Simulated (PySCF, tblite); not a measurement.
# C₄H₈O: deprotonation

Aim: compute the deprotonation of C₄H₈O (`CC(C)C=O`).

Programs: tblite 0.8.0 and PySCF 2.14.0, with routines of our own; each step states its level. All values are computed. Atoms count from 0.

## 1. The starting structure

13 atoms, charge 0, multiplicity 1; geometry from: start built from the parent or by distance geometry.

## 2. Geometry optimisation with GFN2-xTB

Job settings and geometry (Å):

```
{"job": {"kind": "relax", "xc": "GFN2-xTB", "basis": "xTB"}, "charge": 0, "multiplicity": 1}
C     -0.253800     1.365000    -0.003300
C      0.104400    -0.034300    -0.434300
C     -0.886700    -1.070200     0.081800
C      1.469300    -0.363700     0.143300
O      2.443800    -0.658000    -0.516700
H     -0.347300     1.464500     1.082800
H     -1.237900     1.658100    -0.435800
H      0.488200     2.102700    -0.339900
H      0.193600    -0.102300    -1.505200
H     -0.619200    -2.079300    -0.208300
H     -1.900000    -0.864600    -0.352500
H     -1.000100    -1.055700     1.170700
H      1.537100    -0.361200     1.281900
```

Run with:

```bash
$ OMP_NUM_THREADS=1 python redox_run.py task.json out
```

The driver reads the jobs from task.json and runs them one after another.

The log of the run:

```text
step      E/eV     max force
  0    -453.97343    1.371
  1    -454.03834    1.532
  2    -454.04922    0.756
  3    -454.05642    0.154
  4    -454.05792    0.106
  5    -454.05984    0.140
  6    -454.06044    0.077
  7    -454.06104    0.080
  8    -454.06155    0.082
  9    -454.06198    0.088
 10    -454.06227    0.056
 11    -454.06254    0.052
 12    -454.06279    0.055
 13    -454.06298    0.049
 14    -454.06312    0.029
 15    -454.06325    0.037
 16    -454.06338    0.044
 17    -454.06348    0.036
 18    -454.06354    0.019
 19    -454.06357    0.018
 20    -454.06360    0.020
 21    -454.06361    0.011
 22    -454.06363    0.011
 23    -454.06364    0.012
 24    -454.06366    0.020
 25    -454.06368    0.021
 26    -454.06370    0.013
 27    -454.06373    0.013
 28    -454.06375    0.018
 29    -454.06379    0.026
 30    -454.06384    0.025
 31    -454.06390    0.023
 32    -454.06395    0.019
 33    -454.06399    0.013
 34    -454.06401    0.010
 35    -454.06401    0.005
```

Hardware: 1 thread of Arm Neoverse V1, shared host.

Along the way: (not every step is listed)

```csv
step,energy from step 0 (eV),largest force (eV/Å)
0,0.0000,1.3710
1,-0.0649,1.5319
2,-0.0758,0.7558
3,-0.0830,0.1542
4,-0.0845,0.1064
5,-0.0864,0.1404
6,-0.0870,0.0765
7,-0.0876,0.0803
8,-0.0881,0.0819
10,-0.0888,0.0559
12,-0.0894,0.0549
14,-0.0897,0.0289
16,-0.0899,0.0437
18,-0.0901,0.0192
20,-0.0902,0.0196
22,-0.0902,0.0112
24,-0.0902,0.0200
26,-0.0903,0.0132
28,-0.0903,0.0185
30,-0.0904,0.0252
31,-0.0905,0.0233
32,-0.0905,0.0188
33,-0.0906,0.0129
34,-0.0906,0.0105
35,-0.0906,0.0050
```

Distances of close pairs at the start and the end, largest changes first:

| bond | before (Å) | after (Å) | change (Å) |
| --- | --- | --- | --- |
| C2–H10 | 1.121 | 1.087 | -0.034 |
| C3–H12 | 1.141 | 1.110 | -0.031 |
| C0–H6 | 1.114 | 1.087 | -0.027 |
| C0–C1 | 1.507 | 1.530 | +0.022 |
| C1–H8 | 1.077 | 1.094 | +0.017 |
| C3–O4 | 1.213 | 1.198 | -0.015 |
| C1–C3 | 1.518 | 1.505 | -0.013 |
| C0–H7 | 1.099 | 1.087 | -0.012 |

The final coordinates are the input of the step that follows.

## 3. Infrared spectrum with GFN2-xTB

Job settings and geometry (Å):

```
{"job": {"kind": "ir", "xc": "GFN2-xTB", "basis": "xTB"}, "charge": 0, "multiplicity": 1}
C     -0.265634     1.371297    -0.003330
C      0.122300    -0.045502    -0.430019
C     -0.900869    -1.064107     0.075275
C      1.469784    -0.379298     0.151731
O      2.453515    -0.656760    -0.472829
H     -0.312955     1.442478     1.081478
H     -1.241463     1.626696    -0.409293
H      0.460388     2.094236    -0.367699
H      0.188819    -0.097733    -1.520808
H     -0.626696    -2.069614    -0.234972
H     -1.884117    -0.833373    -0.327363
H     -0.958040    -1.039567     1.161636
H      1.486192    -0.347779     1.260736
```

The log of the run:

```text
mode    cm-1     km/mol
  1      52.8      5.38
  2     188.3      0.11
  3     214.9      0.48
  4     317.5      3.23
  5     323.5      0.39
  6     355.8      7.47
  7     548.1      7.43
  8     880.3     34.27
  9     900.9      0.47
 10     952.5      4.17
 11     958.5     26.05
 12     992.7      0.19
 13    1127.9      0.09
 14    1157.0     11.44
 15    1170.3      0.71
 16    1286.4      4.38
 17    1299.8      0.13
 18    1385.6     17.22
 19    1400.9      3.23
 20    1415.5      1.10
 21    1489.0      1.98
 22    1491.9      0.91
 23    1498.8      5.64
 24    1502.5      8.10
 25    1797.7    303.98
 26    2742.9    127.59
 27    2962.6     24.80
 28    3029.3      0.05
 29    3034.1     71.96
 30    3035.9      4.87
 31    3040.9     49.12
 32    3043.6      7.55
 33    3044.6     34.93
ZPE 290.950  H(298)-E 310.442  G(298)-E 213.649 kJ/mol  S 324.64 J/(mol K)
```

The strongest bands and the atoms that carry them (share of the mass-weighted mode):

| cm⁻¹ | km/mol | atoms |
| --- | --- | --- |
| 880 | 34.3 | C3 21 %, H10 11 %, C1 11 %, H6 11 % |
| 958 | 26.1 | C1 17 %, H9 16 %, C2 15 %, C0 15 % |
| 1798 | 304.0 | C3 60 %, O4 39 % |
| 2743 | 127.6 | H12 94 % |
| 2963 | 24.8 | H8 92 % |
| 3034 | 72.0 | H11 43 %, H5 40 % |
| 3041 | 49.1 | H10 32 %, H6 25 %, H9 17 %, H7 13 % |
| 3045 | 34.9 | H9 47 %, H7 22 %, H10 16 % |

## 4. Optimising the geometry at PBE0-D3(BJ)/ma-def2-SVP

Settings changed since step 3:

```diff
@@ -1,2 +1,2 @@
-{"job": {"kind": "ir", "xc": "GFN2-xTB", "basis": "xTB"}, "charge": 0, "multiplicity": 1}
+{"job": {"xc": "PBE0", "basis": "ma-def2-SVP", "d3": "d3bj", "grid": 1, "kind": "geom"}, "charge": 0, "multiplicity": 1}
 C     -0.265634     1.371297    -0.003330
```

The log of the run:

```text
step   0  E = -232.02764679  max force = 0.010072
step   1  E = -232.02881482  max force = 0.002256
step   2  E = -232.02883338  max force = 0.000295
step   3  E = -232.02883166  max force = 0.000534
step   4  E = -232.02883243  max force = 0.000363
optimisation converged
```

Wall time 24 s (1 thread of Arm Neoverse V1, shared host).

Along the way:

| step | energy from step 0 (eV) | largest force component (eV/Å) |
| --- | --- | --- |
| 0 | 0.0000 | 0.5179 |
| 1 | -0.0318 | 0.1160 |
| 2 | -0.0323 | 0.0152 |
| 3 | -0.0322 | 0.0275 |
| 4 | -0.0323 | 0.0187 |

Close pairs (by a distance rule), those that changed most:

| bond | before (Å) | after (Å) | change (Å) |
| --- | --- | --- | --- |
| C3–H12 | 1.110 | 1.124 | +0.015 |
| C2–H11 | 1.088 | 1.102 | +0.014 |
| C0–H5 | 1.088 | 1.102 | +0.014 |
| C0–H6 | 1.087 | 1.100 | +0.013 |
| C2–H10 | 1.087 | 1.100 | +0.013 |
| C2–H9 | 1.087 | 1.100 | +0.013 |
| C0–H7 | 1.087 | 1.100 | +0.013 |
| C1–H8 | 1.094 | 1.102 | +0.008 |

The end geometry stands in the next job.

| at the end point | value |
| --- | --- |
| rotational constants (GHz, main isotopes) | 7.702, 3.744, 2.825 |
| dipole moment (D) | 3.07 |

## 5. Harmonic vibrations (C4H8O): PBE0-D3(BJ)/ma-def2-SVP

Job settings and geometry (Å):

```
{"job": {"xc": "PBE0", "basis": "ma-def2-SVP", "d3": "d3bj", "grid": 2, "kind": "hessian"}, "charge": 0, "multiplicity": 1}
C     -0.333209     1.360146    -0.026786
C      0.130011    -0.044308    -0.414216
C     -0.847751    -1.116217     0.065271
C      1.488126    -0.299352     0.188903
O      2.501096    -0.493788    -0.428988
H     -0.399684     1.471748     1.067887
H     -1.332562     1.561612    -0.441072
H      0.352799     2.132144    -0.406433
H      0.249140    -0.107730    -1.507669
H     -0.537100    -2.122485    -0.253815
H     -1.852833    -0.927750    -0.340977
H     -0.930332    -1.117780     1.164572
H      1.503085    -0.293547     1.313086
```

The log of the run:

```text
coarse grid: 10392 points
cycle   1  E = -231.8782965954  dE =  4.174e-01  |g| = 7.136e-01  |ddm| = 4.129e+00
cycle   2  E = -231.5357569672  dE =  3.425e-01  |g| = 1.498e+00  |ddm| = 4.006e+00
cycle   3  E = -231.9842374467  dE = -4.485e-01  |g| = 1.337e-01  |ddm| = 3.357e+00
cycle   4  E = -231.9882699876  dE = -4.033e-03  |g| = 5.330e-02  |ddm| = 2.003e-01
cycle   5  E = -231.9889537952  dE = -6.838e-04  |g| = 7.726e-03  |ddm| = 8.851e-02
cycle   6  E = -231.9889657495  dE = -1.195e-05  |g| = 2.823e-03  |ddm| = 1.228e-02
cycle   7  E = -231.9889674937  dE = -1.744e-06  |g| = 6.135e-04  |ddm| = 4.162e-03
final grid: 99016 points
cycle   8  E = -232.0288127332  dE = -8.371e-06  |g| = 1.151e-02  |ddm| = 7.198e-02
cycle   9  E = -232.0287402767  dE =  7.246e-05  |g| = 2.221e-02  |ddm| = 3.546e-02
cycle  10  E = -232.0288404501  dE = -1.002e-04  |g| = 2.127e-03  |ddm| = 2.603e-02
cycle  11  E = -232.0288414804  dE = -1.030e-06  |g| = 1.436e-04  |ddm| = 2.355e-03
cycle  12  E = -232.0288414851  dE = -4.692e-09  |g| = 5.591e-05  |ddm| = 4.092e-04
cycle  13  E = -232.0288414859  dE = -7.277e-10  |g| = 1.131e-05  |ddm| = 7.704e-05
cycle  14  E = -232.0288414859  dE = -2.825e-11  |g| = 2.408e-06  |ddm| = 2.388e-05
converged SCF energy = -232.0288414859

mode    cm-1
  1      60.8
  2     209.3
  3     231.1
  4     326.8
  5     333.0
  6     353.4
  7     554.3
  8     855.3
  9     925.3
 10     939.5
 11     949.8
 12    1001.1
 13    1150.3
 14    1175.7
 15    1181.6
 16    1308.2
 17    1331.6
 18    1381.6
 19    1394.2
 20    1410.2
 21    1459.8
 22    1461.6
 23    1476.0
 24    1485.2
 25    1872.7
 26    2888.1
 27    3051.8
 28    3053.4
 29    3096.0
 30    3145.1
 31    3148.1
 32    3158.9
 33    3159.3
ZPE 296.249  H(298)-E 315.484  G(298)-E 219.308 kJ/mol  S 322.58 J/(mol K)
```

Wall time 4.1 min (1 thread of Arm Neoverse V1, shared host); peak memory 1.8 GiB.

Zero-point energy 296.25 kJ/mol (xTB gave 290.95).

## 6. Single point (C₄H₈O): wB97X-D3(BJ)/ma-def2-TZVP

Geometry: PBE0-D3(BJ)/ma-def2-SVP.

Settings changed since step 5:

```diff
@@ -1,2 +1,2 @@
-{"job": {"xc": "PBE0", "basis": "ma-def2-SVP", "d3": "d3bj", "grid": 2, "kind": "hessian"}, "charge": 0, "multiplicity": 1}
+{"job": {"kind": "sp", "xc": "wB97X", "basis": "ma-def2-TZVP", "d3": "d3bj", "grid": 2}, "charge": 0, "multiplicity": 1}
 C     -0.333209     1.360146    -0.026786
```

The log of the run:

```text
coarse grid: 10392 points
cycle   1  E = -232.5300759698  dE =  6.478e-01  |g| = 7.882e-01  |ddm| = 2.476e+00
cycle   2  E = -232.4147483406  dE =  1.153e-01  |g| = 1.188e+00  |ddm| = 1.324e+00
cycle   3  E = -232.6590455793  dE = -2.443e-01  |g| = 4.472e-02  |ddm| = 7.333e-01
cycle   4  E = -232.6595939553  dE = -5.484e-04  |g| = 2.559e-02  |ddm| = 6.607e-02
cycle   5  E = -232.6597639348  dE = -1.700e-04  |g| = 6.775e-03  |ddm| = 3.164e-02
cycle   6  E = -232.6597817434  dE = -1.781e-05  |g| = 1.815e-03  |ddm| = 1.190e-02
cycle   7  E = -232.6597836825  dE = -1.939e-06  |g| = 5.491e-04  |ddm| = 5.996e-03
final grid: 99016 points
cycle   8  E = -232.6496351560  dE = -4.175e-05  |g| = 5.064e-03  |ddm| = 4.870e-02
cycle   9  E = -232.6496330337  dE =  2.122e-06  |g| = 6.331e-03  |ddm| = 7.689e-03
cycle  10  E = -232.6496398000  dE = -6.766e-06  |g| = 5.184e-04  |ddm| = 3.569e-03
cycle  11  E = -232.6496398474  dE = -4.740e-08  |g| = 2.037e-04  |ddm| = 8.029e-04
cycle  12  E = -232.6496398581  dE = -1.066e-08  |g| = 2.297e-05  |ddm| = 2.689e-04
cycle  13  E = -232.6496398583  dE = -2.379e-10  |g| = 8.300e-06  |ddm| = 7.603e-05
converged SCF energy = -232.6496398583
```

It took 11 s on 1 thread of Arm Neoverse V1, shared host; peak memory 0.71 GiB.

## 7. Optimising the geometry with GFN2-xTB

This step treats C₄H₇O−, `CC(C)=C[O-]`.

Job settings and geometry (Å):

```
{"job": {"kind": "relax", "xc": "GFN2-xTB", "basis": "xTB"}, "charge": -1, "multiplicity": 1}
C     -0.317000     1.354000    -0.032100
C      0.119300    -0.035700    -0.437200
C     -0.830300    -1.123800     0.068500
C      1.485600    -0.284700     0.168300
O      2.497900    -0.497600    -0.417700
H     -0.410700     1.470000     1.059100
H     -1.332100     1.567400    -0.452100
H      0.364200     2.141200    -0.401400
H     -0.528100    -2.129300    -0.255000
H     -1.862200    -0.930400    -0.335700
H     -0.937200    -1.121700     1.157700
H      1.494600    -0.300300     1.313000
```

The log of the run:

```text
step      E/eV     max force
  0    -443.11418    3.280
  1    -443.19209    2.606
  2    -443.26711    0.652
  3    -443.28722    0.416
  4    -443.29612    0.325
  5    -443.30204    0.359
  6    -443.30974    0.402
  7    -443.32889    0.674
  8    -443.35530    1.067
  9    -443.39566    1.311
 10    -443.46415    1.072
 11    -443.52050    1.220
 12    -443.60215    1.441
 13    -443.74839    1.515
 14    -443.90579    1.245
 15    -444.05463    1.517
 16    -444.03616    2.066
 17    -444.26524    1.399
 18    -444.35563    1.148
 19    -444.55637    1.103
 20    -444.67478    0.793
 21    -444.77592    0.824
 22    -444.88260    1.107
 23    -444.95601    0.682
 24    -445.02799    0.568
 25    -445.04534    0.311
 26    -445.05897    0.254
 27    -445.06528    0.221
 28    -445.06976    0.203
 29    -445.07264    0.205
 30    -445.07579    0.191
 31    -445.08017    0.265
 32    -445.08600    0.293
 33    -445.09150    0.230
 34    -445.09565    0.243
 35    -445.09852    0.170
 36    -445.10021    0.127
 37    -445.10156    0.104
 38    -445.10254    0.076
 39    -445.10329    0.070
 40    -445.10397    0.074
 41    -445.10464    0.073
 42    -445.10531    0.070
 43    -445.10617    0.084
 44    -445.10757    0.121
 45    -445.10977    0.160
 46    -445.11279    0.174
 47    -445.11661    0.178
 48    -445.12129    0.213
 49    -445.12745    0.224
 50    -445.13455    0.215
 51    -445.13830    0.149
 52    -445.13542    0.224
 53    -445.14014    0.122
 54    -445.14054    0.099
 55    -445.14139    0.056
 56    -445.14154    0.042
 57    -445.14183    0.052
 58    -445.14209    0.060
 59    -445.14235    0.058
 60    -445.14255    0.049
 61    -445.14274    0.038
 62    -445.14295    0.037
 63    -445.14318    0.045
 64    -445.14338    0.040
 65    -445.14351    0.025
 66    -445.14361    0.022
 67    -445.14368    0.022
 68    -445.14375    0.022
 69    -445.14378    0.015
 70    -445.14381    0.016
 71    -445.14384    0.016
 72    -445.14388    0.016
 73    -445.14391    0.017
 74    -445.14394    0.017
 75    -445.14400    0.020
 76    -445.14413    0.029
 77    -445.14435    0.040
 78    -445.14463    0.046
 79    -445.14483    0.036
 80    -445.14493    0.021
 81    -445.14499    0.017
 82    -445.14504    0.014
 83    -445.14507    0.011
 84    -445.14509    0.009
```

Along the way: (not every step is listed)

| step | energy from step 0 (eV) | largest force (eV/Å) |
| --- | --- | --- |
| 0 | 0.0000 | 3.2798 |
| 1 | -0.0779 | 2.6059 |
| 2 | -0.1529 | 0.6518 |
| 3 | -0.1730 | 0.4157 |
| 4 | -0.1819 | 0.3254 |
| 5 | -0.1879 | 0.3588 |
| 6 | -0.1956 | 0.4017 |
| 7 | -0.2147 | 0.6739 |
| 8 | -0.2411 | 1.0670 |
| 15 | -0.9404 | 1.5165 |
| 22 | -1.7684 | 1.1070 |
| 29 | -1.9585 | 0.2052 |
| 36 | -1.9860 | 0.1271 |
| 43 | -1.9920 | 0.0839 |
| 50 | -2.0204 | 0.2147 |
| 57 | -2.0277 | 0.0516 |
| 64 | -2.0292 | 0.0399 |
| 71 | -2.0297 | 0.0160 |
| 78 | -2.0305 | 0.0460 |
| 79 | -2.0307 | 0.0359 |
| 80 | -2.0308 | 0.0213 |
| 81 | -2.0308 | 0.0170 |
| 82 | -2.0309 | 0.0137 |
| 83 | -2.0309 | 0.0112 |
| 84 | -2.0309 | 0.0088 |

Close pairs (by a distance rule), those that changed most:

```csv
bond,before (Å),after (Å),change (Å)
C1–C3,1.515,1.360,-0.155
C3–O4,1.189,1.264,+0.075
C1–C2,1.530,1.501,-0.029
C2–H9,1.125,1.101,-0.024
C0–H6,1.119,1.101,-0.018
C0–H7,1.105,1.088,-0.016
C3–H11,1.145,1.134,-0.010
C0–C1,1.512,1.503,-0.009
```

The final coordinates are the input of the step that follows.

## 8. Infrared spectrum with GFN2-xTB

Job settings and geometry (Å):

```
{"job": {"kind": "ir", "xc": "GFN2-xTB", "basis": "xTB"}, "charge": -1, "multiplicity": 1}
C     -0.293013     1.387722    -0.012828
C      0.162125    -0.039719     0.102381
C     -0.914050    -1.052266     0.366897
C      1.473177    -0.377074    -0.029430
O      2.474752     0.361209    -0.251156
H     -0.785127     1.745335     0.904814
H     -1.008749     1.531506    -0.836846
H      0.579592     2.009721    -0.201553
H     -0.488540    -2.055332     0.429315
H     -1.678177    -1.059659    -0.425917
H     -1.445453    -0.852884     1.310448
H      1.667507    -1.489508     0.079252
```

The log of the run:

```text
mode    cm-1     km/mol
  1     155.4      0.41
  2     181.1      0.45
  3     238.6      1.00
  4     240.3      9.19
  5     346.7      3.83
  6     355.4     15.85
  7     611.6      7.64
  8     841.8      5.64
  9     875.6     17.25
 10     971.4      0.32
 11    1023.8      0.13
 12    1027.3     32.26
 13    1083.3      0.71
 14    1229.5      5.73
 15    1359.3    149.13
 16    1387.4     57.20
 17    1400.2     41.58
 18    1409.1      2.57
 19    1500.1      0.25
 20    1506.2      0.40
 21    1522.1     26.07
 22    1532.8     51.84
 23    1722.3    519.34
 24    2409.4    619.20
 25    2798.1     92.96
 26    2805.3    263.78
 27    2844.2     50.78
 28    2861.8    380.51
 29    2975.3    107.75
 30    3022.4     37.50
ZPE 252.637  H(298)-E 271.557  G(298)-E 176.143 kJ/mol  S 320.02 J/(mol K)
```

Hardware: 1 thread of Arm Neoverse V1, shared host.

Which atoms move in the most intense modes:

```csv
cm⁻¹,km/mol,atoms
1359,149.1,"O4 25 %, C3 22 %, C1 22 %"
1387,57.2,"H7 24 %, C0 16 %, H6 15 %, H5 15 %"
1722,519.3,"C3 55 %, C1 30 %"
2409,619.2,H11 94 %
2798,93.0,"H9 43 %, H10 43 %"
2805,263.8,"H5 44 %, H6 43 %"
2862,380.5,"H6 28 %, H5 27 %, H9 21 %, H10 21 %"
2975,107.8,H8 93 %
```

## 9. Optimising the geometry at PBE0-D3(BJ)/ma-def2-SVP

This step treats C₄H₇O−, `CC(C)=C[O-]`.

Settings changed since step 8:

```diff
@@ -1,2 +1,2 @@
-{"job": {"kind": "ir", "xc": "GFN2-xTB", "basis": "xTB"}, "charge": -1, "multiplicity": 1}
+{"job": {"xc": "PBE0", "basis": "ma-def2-SVP", "d3": "d3bj", "grid": 1, "kind": "geom"}, "charge": -1, "multiplicity": 1}
 C     -0.293013     1.387722    -0.012828
```

The log of the run:

```text
step   0  E = -231.43912312  max force = 0.028650
step   1  E = -231.44068482  max force = 0.002509
step   2  E = -231.44071266  max force = 0.000497
step   3  E = -231.44071638  max force = 0.000782
step   4  E = -231.44067638  max force = 0.002436
step   5  E = -231.44068229  max force = 0.001684
step   6  E = -231.44069769  max force = 0.000273
step   7  E = -231.44070012  max force = 0.000069
step   8  E = -231.44070131  max force = 0.000078
step   9  E = -231.44070161  max force = 0.000055
optimisation converged
```

It took 41 s on 1 thread of Arm Neoverse V1, shared host.

Along the way: (the energy doesn't fall at every step)

```
step  energy from step 0 (eV)  largest force component (eV/Å)
   0                   0.0000                          1.4732
   1                  -0.0425                          0.1290
   2                  -0.0433                          0.0256
   3                  -0.0434                          0.0402
   4                  -0.0423                          0.1253
   5                  -0.0424                          0.0866
   6                  -0.0428                          0.0140
   7                  -0.0429                          0.0035
   8                  -0.0429                          0.0040
   9                  -0.0430                          0.0028
```

Distances of close pairs at the start and the end, largest changes first:

| bond | before (Å) | after (Å) | change (Å) |
| --- | --- | --- | --- |
| C1–C3 | 1.360 | 1.387 | +0.027 |
| C0–H7 | 1.088 | 1.103 | +0.015 |
| C2–H8 | 1.091 | 1.106 | +0.014 |
| C2–H10 | 1.101 | 1.115 | +0.014 |
| C2–H9 | 1.101 | 1.115 | +0.014 |
| C0–H6 | 1.101 | 1.114 | +0.013 |
| C0–H5 | 1.101 | 1.114 | +0.013 |
| C0–C1 | 1.503 | 1.494 | -0.009 |

The final coordinates are the input of the step that follows.

```csv
at the end point,value
point group (found at 0.08 Å tolerance),Cs
"rotational constants (GHz, main isotopes)","8.394, 3.893, 2.751"
```

## 10. Harmonic vibrations (C₄H₇O−, CC(C)=C[O-], multiplicity 1): PBE0-D3(BJ)/ma-def2-SVP

Job settings and geometry (Å):

```
{"job": {"xc": "PBE0", "basis": "ma-def2-SVP", "d3": "d3bj", "grid": 2, "kind": "hessian"}, "charge": -1, "multiplicity": 1}
C     -0.130758     1.411851    -0.040643
C      0.137761    -0.050332     0.108946
C     -1.028506    -0.952625     0.345913
C      1.434089    -0.537354     0.027769
O      2.519945     0.081511    -0.166189
H     -0.614341     1.863429     0.855308
H     -0.803925     1.649616    -0.895511
H      0.824179     1.936981    -0.208128
H     -0.695158    -2.002805     0.438116
H     -1.785942    -0.924947    -0.472167
H     -1.596446    -0.711319     1.274842
H      1.488654    -1.662354     0.159656
```

The log of the run:

```text
coarse grid: 9776 points
cycle   1  E = -231.2192990955  dE =  4.424e-01  |g| = 8.471e-01  |ddm| = 3.833e+00
cycle   2  E = -226.8840646889  dE =  4.335e+00  |g| = 2.852e+00  |ddm| = 7.123e+02
cycle   3  E = -231.3228089723  dE = -4.439e+00  |g| = 4.978e-01  |ddm| = 7.120e+02
cycle   4  E = -231.3785827701  dE = -5.577e-02  |g| = 2.952e-01  |ddm| = 3.121e+00
cycle   5  E = -231.3994172247  dE = -2.083e-02  |g| = 1.003e-01  |ddm| = 2.234e+00
cycle   6  E = -231.4014612801  dE = -2.044e-03  |g| = 4.532e-02  |ddm| = 7.043e-01
cycle   7  E = -231.4019066277  dE = -4.453e-04  |g| = 9.115e-03  |ddm| = 2.639e-01
cycle   8  E = -231.4019262767  dE = -1.965e-05  |g| = 4.053e-03  |ddm| = 9.020e-02
cycle   9  E = -231.4019296993  dE = -3.423e-06  |g| = 7.066e-04  |ddm| = 6.208e-02
final grid: 93648 points
cycle  10  E = -231.4406828078  dE = -6.142e-06  |g| = 1.030e-02  |ddm| = 2.151e-01
cycle  11  E = -231.4406092569  dE =  7.355e-05  |g| = 2.102e-02  |ddm| = 1.925e-01
cycle  12  E = -231.4407053870  dE = -9.613e-05  |g| = 2.082e-03  |ddm| = 1.958e-01
cycle  13  E = -231.4407064869  dE = -1.100e-06  |g| = 1.460e-04  |ddm| = 2.808e-02
cycle  14  E = -231.4407064914  dE = -4.443e-09  |g| = 6.133e-05  |ddm| = 1.095e-03
cycle  15  E = -231.4407064923  dE = -9.312e-10  |g| = 1.378e-05  |ddm| = 5.152e-04
cycle  16  E = -231.4407064924  dE = -5.599e-11  |g| = 3.093e-06  |ddm| = 2.810e-04
converged SCF energy = -231.4407064924

mode    cm-1
  1     160.7
  2     215.2
  3     260.9
  4     263.1
  5     346.0
  6     397.0
  7     630.3
  8     842.8
  9     942.2
 10     952.6
 11    1005.5
 12    1020.2
 13    1074.9
 14    1263.5
 15    1332.9
 16    1354.3
 17    1381.8
 18    1417.4
 19    1423.5
 20    1447.9
 21    1452.4
 22    1480.3
 23    1685.0
 24    2735.4
 25    2903.3
 26    2909.6
 27    2924.8
 28    2945.2
 29    3067.9
 30    3110.2
ZPE 256.879  H(298)-E 275.332  G(298)-E 180.981 kJ/mol  S 316.46 J/(mol K)
```

It took 3.4 min on 1 thread of Arm Neoverse V1, shared host; peak memory 1.8 GiB.

Zero-point energy 256.88 kJ/mol (xTB gave 252.64).

[end of part 1 of 3]
